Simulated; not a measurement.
Program: an electronic-structure code.

Input:

```yaml
crystal:
  periodic: [false, false, false]
  atoms:
    - { symbol: B, position_ang: [-1.435341, 0.262252, -0.512507] }
    - { symbol: S, position_ang: [-0.043857, 1.339121, -0.16053] }
    - { symbol: Al, position_ang: [1.442464, -0.183048, 0.486317] }
    - { symbol: H, position_ang: [-1.364874, -0.926809, -0.366169] }
    - { symbol: H, position_ang: [-2.440829, 0.788461, -0.901731] }
    - { symbol: H, position_ang: [1.027282, -1.715588, 0.507806] }
    - { symbol: H, position_ang: [2.876354, 0.367611, 0.901315] }
basis:
  gaussian: { orbitals: def2-TZVP }
hamiltonian:
  xc: pbe
neb:
  order_check: false
  images: 9
  f_tol: 0.05
  max_iterations: 8
  initial_path: idpp
  spring: -5.0
  final_atoms:
    - { symbol: B, position_ang: [-1.42181237, 0.26273316, -0.54853732] }
    - { symbol: S, position_ang: [-0.12492074, 1.34105487, 0.06368493] }
    - { symbol: Al, position_ang: [1.42276202, -0.18296822, 0.53822381] }
    - { symbol: H, position_ang: [-1.27822634, -0.92780308, -0.59769855] }
    - { symbol: H, position_ang: [-2.4394319, 0.78781717, -0.9063781] }
    - { symbol: H, position_ang: [2.79007079, 0.36812968, 1.13716913] }
    - { symbol: H, position_ang: [1.11275755, -1.71696358, 0.2680371] }
```

Launched with:

```bash
$ dft run input.yaml --threads 2 --pin off --max-ram 3072MiB --backend cpu --events-out ev --progress --plain --runs-dir out
```

Problem. What does the program answer?

Solution. The program refused the input.

```
Error: invalid value for `neb.spring`: must be finite and > 0; got -5 eV/Å²
```

The PBE/def2-TZVP path search behind this (7 atoms in its input) lasted 0.02 s of wall time on 2 threads of Intel Xeon 6975P-C (Granite Rapids). The host was shared with other jobs. The program was a development build.
